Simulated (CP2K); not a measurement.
# BN (boron nitride): UPade/SZV-MOLOPT-SR-GTH (core potential)

What is the energy change on altering one bond length of BN (boron nitride) at UPade/SZV-MOLOPT-SR-GTH (core potential)? 

The calculation is run with CP2K 2026.2.

5 further runs of the same task are left out: 4 that didn't finish, 1 set aside as unsound or not needed.

**1. The system as given**

BN has 2 atoms, charge 0, and is taken as a triplet. As SMILES, `B#N`. Geometry: relaxed at PBE0-D4/def2-TZVP.

Bond lengths: B1–N2 1.315 Å.

**2. A single-point energy at UPade/SZV-MOLOPT-SR-GTH (core potential)**

molecule.inp

```
&GLOBAL
 PROJECT molecule
 RUN_TYPE ENERGY
 PRINT_LEVEL MEDIUM
&END GLOBAL

&FORCE_EVAL
 METHOD QS
 &DFT
  BASIS_SET_FILE_NAME BASIS_MOLOPT
  POTENTIAL_FILE_NAME GTH_POTENTIALS
  MULTIPLICITY 3
  UKS T
  &QS
   METHOD GPW
   EPS_DEFAULT 1.0E-10
  &END QS
  # plane-wave cutoff in Ry
  &MGRID
   CUTOFF 400
   REL_CUTOFF 50
   NGRIDS 4
  &END MGRID
  &POISSON
   PERIODIC NONE
   POISSON_SOLVER MULTIPOLE
  &END POISSON
  # self-consistent field
  &SCF
   SCF_GUESS ATOMIC
   EPS_SCF 1.0E-06
   MAX_SCF 80
   ADDED_MOS 3
   &DIAGONALIZATION
    ALGORITHM STANDARD
   &END DIAGONALIZATION
   &MIXING
    METHOD DIRECT_P_MIXING
    ALPHA 0.4
   &END MIXING
  &END SCF
  # functional
  &XC
   &XC_FUNCTIONAL PADE
   &END XC_FUNCTIONAL
  &END XC
  &PRINT
   &MOMENTS
    PERIODIC F
    REFERENCE COM
    MAX_MOMENT 1
   &END MOMENTS
   &MO ON
    ENERGIES T
    OCCUPATION_NUMBERS T
    NDIGITS 6
    &EACH
     QS_SCF 0
    &END EACH
    ADD_LAST NUMERIC
   &END MO
   &HIRSHFELD OFF
   &END HIRSHFELD
  &END PRINT
 &END DFT
 # atoms, cell and kinds
 &SUBSYS
  &CELL
   ABC 7 7 8.3
   PERIODIC NONE
  &END CELL
  &COORD
   B      0.000000     0.000000    -0.023520
   N      0.000000     0.000000     1.291950
  &END COORD
  &TOPOLOGY
   &CENTER_COORDINATES
   &END CENTER_COORDINATES
  &END TOPOLOGY
  &KIND B
   BASIS_SET SZV-MOLOPT-SR-GTH-q3
   POTENTIAL GTH-PADE-q3
  &END KIND
  &KIND N
   BASIS_SET SZV-MOLOPT-SR-GTH-q5
   POTENTIAL GTH-PADE-q5
  &END KIND
 &END SUBSYS
&END FORCE_EVAL
```

Started as:

```bash
$ OMP_NUM_THREADS=1 cp2k.psmp -i molecule.inp > molecule.out 2>&1
```

The program printed:

```text
CP2K| version string:                                       CP2K version 2026.2
[...]
 GLOBAL| Method name                                                        CP2K
[...]
 GLOBAL| Run type                                                         ENERGY
[...]
 DFT| Spin unrestricted (spin-polarized) Kohn-Sham calculation               UKS
 DFT| Multiplicity                                                             3
[...]
 DFT| Charge                                                                   0
[...]
 FUNCTIONAL| PADE:
 QS| Method:                                                                 GPW
[...]
 QS| Density cutoff [a.u.]:                                                200.0
[...]
 QS| Relative density cutoff [a.u.]:                                        25.0
[...]
                             - Atoms:                                          2
[...]
                             - Spherical basis functions:                      8
[...]
 Number of electrons:                                                          5
[...]
     1 P_Mix/Diag. 0.40E+00    0.2     0.53622819       -12.3677942392 -1.24E+01
[...]
    14 DIIS/Diag.  0.48E-06    0.3     0.00000029       -12.4523751734 -4.72E-12
  *** SCF run converged in    14 steps ***
[...]
  Overlap energy of the core charge distribution:               0.00001127418996
  Self energy of the core charge distribution:                -30.23838076585652
  Core Hamiltonian energy:                                      9.12968042555807
  Hartree energy:                                              12.01561140340016
  Exchange-correlation energy:                                 -3.35929751072053
  Total energy:                                               -12.45237517342886
[...]
  Ideal and single determinant S**2 :                    2.000000       2.001015
[...]
                     Mulliken Population Analysis
 #  Atom  Element  Kind  Atomic population (alpha,beta) Net charge  Spin moment
       1     B        1         1.950048     0.800457     0.249494     1.149591
       2     N        2         3.049952     2.199543    -0.249494     0.850409
 # Total charge and spin        5.000000     3.000000     0.000000     2.000000
[...]
  Dipole moment [Debye]
    X=  0.1896935E-10 Y=  0.1896355E-10 Z= -0.1364472E+01  Total=      1.3644723
 ENERGY| Total FORCE_EVAL ( QS ) energy [hartree]            -12.452375173428855
[...]
```

Wall time 4.8 s (1 thread of Arm Neoverse V2, shared host); peak memory 0.42 GiB.

**3. The distorted shape**

run.inp

```
&GLOBAL
  PROJECT_NAME run
  RUN_TYPE ENERGY
  PRINT_LEVEL MEDIUM
&END

&FORCE_EVAL
  METHOD QS
  &DFT
    BASIS_SET_FILE_NAME BASIS_MOLOPT
    POTENTIAL_FILE_NAME GTH_POTENTIALS
    MULTIPLICITY 3
    LSD T
    &QS
      METHOD GPW
      EPS_DEFAULT 1.0E-10
    &END
    &MGRID
      CUTOFF 400
      REL_CUTOFF 50
      NGRIDS 4
    &END
    &POISSON
      PERIODIC NONE
      POISSON_SOLVER MULTIPOLE
    &END
    &SCF
      SCF_GUESS ATOMIC
      EPS_SCF 1.0E-06
      MAX_SCF 50
      &OT
        MINIMIZER CG
        PRECONDITIONER FULL_ALL
      &END
      &OUTER_SCF
        EPS_SCF 1.0E-06
        MAX_SCF 8
      &END
    &END
    &XC
      &XC_FUNCTIONAL PADE
      &END
    &END
    &PRINT
      &MOMENTS
        PERIODIC F
        REFERENCE COM
        MAX_MOMENT 1
      &END
      &MO_CUBES
        NLUMO 1
        NHOMO -1
        WRITE_CUBE F
      &END
      &HIRSHFELD OFF
      &END
    &END
  &END
  &SUBSYS
    &CELL
      ABC 7 7 9.9
      PERIODIC NONE
    &END
    &COORD
      B      0.000000     0.000000    -1.602050
      N      0.000000     0.000000     1.291950
    &END
    &TOPOLOGY
      &CENTER_COORDINATES
      &END
    &END
    &KIND B
      BASIS_SET SZV-MOLOPT-SR-GTH-q3
      POTENTIAL GTH-PADE-q3
    &END
    &KIND N
      BASIS_SET SZV-MOLOPT-SR-GTH-q5
      POTENTIAL GTH-PADE-q5
    &END
  &END
&END
```

Started as:

```bash
$ OMP_NUM_THREADS=1 cp2k.psmp run.inp > run.out
```

The program printed:

```text
CP2K| version string:                                       CP2K version 2026.2
[...]
 GLOBAL| Method name                                                        CP2K
[...]
 GLOBAL| Run type                                                         ENERGY
[...]
 DFT| Spin unrestricted (spin-polarized) Kohn-Sham calculation               UKS
 DFT| Multiplicity                                                             3
[...]
 DFT| Charge                                                                   0
[...]
 FUNCTIONAL| PADE:
 QS| Method:                                                                 GPW
[...]
 QS| Density cutoff [a.u.]:                                                200.0
[...]
 QS| Relative density cutoff [a.u.]:                                        25.0
[...]
                             - Atoms:                                          2
[...]
                             - Spherical basis functions:                      8
[...]
 Number of electrons:                                                          5
[...]
     1 OT CG       0.15E+00    0.3     0.19103260       -11.9892685126 -1.20E+01
[...]
    42 OT CG       0.32E+00    0.3     0.00000057       -12.3001697430 -1.05E-11
  *** SCF run converged in    42 steps ***
[...]
  Overlap energy of the core charge distribution:               0.00000000000000
  Self energy of the core charge distribution:                -30.23838076585652
  Core Hamiltonian energy:                                      9.17376566971035
  Hartree energy:                                              12.06183949335156
  Exchange-correlation energy:                                 -3.29739414016467
  Total energy:                                               -12.30016974295927
[...]
                     Mulliken Population Analysis
 #  Atom  Element  Kind  Atomic population (alpha,beta) Net charge  Spin moment
       1     B        1         1.052329     1.835852     0.111819    -0.783522
       2     N        2         3.947671     1.164148    -0.111819     2.783522
 # Total charge and spin        5.000000     3.000000     0.000000     2.000000
[...]
  Dipole moment [Debye]
    X= -0.1292551E-05 Y=  0.1933959E-05 Z= -0.1420437E+01  Total=      1.4204372
[...]
 HOMO - LUMO gap [eV] :    0.558064
 ENERGY| Total FORCE_EVAL ( QS ) energy [hartree]            -12.300169742959270
[...]
```

Wall time 24 s (1 thread of Arm Neoverse V2, shared host); peak memory 0.48 GiB.

**4. Outcome**

At UPade/SZV-MOLOPT-SR-GTH (core potential):

| quantity | value |
| --- | --- |
| first shape: total energy | -12.45238 Eh |
| first shape: dipole moment | 1.36 D |
| first shape: HOMO energy (highest over α and β) | -6.40 eV |
| first shape: ⟨S²⟩ | 2.001 |
| distorted shape: total energy | -12.30017 Eh |
| distorted shape: dipole moment | 1.42 D |
| distorted shape: HOMO energy (highest over α and β) | -2.88 eV |
| distorted shape: LUMO energy (lowest over α and β) | -2.33 eV |
| distorted shape: ⟨S²⟩ | 2.656 |
| energy change with the B1–N2 bond stretched from 1.315 to 2.894 Å | 4.142 eV |

In words: With the B1–N2 bond stretched from 1.315 to 2.894 Å the energy rises by 4.14 eV (400 kJ/mol). The first shape isn't relaxed at this level, so the change isn't measured from a minimum. The minimal basis adds a large error of its own. ⟨S²⟩ (distorted shape) is 2.66 where a pure triplet has 2.00: the reference is spin-contaminated.
